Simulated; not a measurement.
System: AlH, net charge 0, singlet state. SMILES: [AlH]
Geometry: optimised at B3LYP-D3(BJ)/def2-TZVP.

Parts of the frozen-core correlation energy in 6-31G (hartree). Frozen orbitals: 5; correlated occupied orbitals by spin: 2 and 2; virtual: 8 and 8. Spin-orbit coupling is left out. No relativistic terms. The restricted reference is unstable.

| term | value |
|---|---|
| reference (HF) | -242.42652 |
| MP2 opposite-spin | -0.02843 |
| MP2 same-spin | -0.00070 |
| CCSD correlation | -0.04618 |
| (T) | -0.00028 |
| FCI minus CCSD(T) | -0.00017 |
| T1 diagnostic | 0.015 |
| largest doubles amplitude | 0.093 |
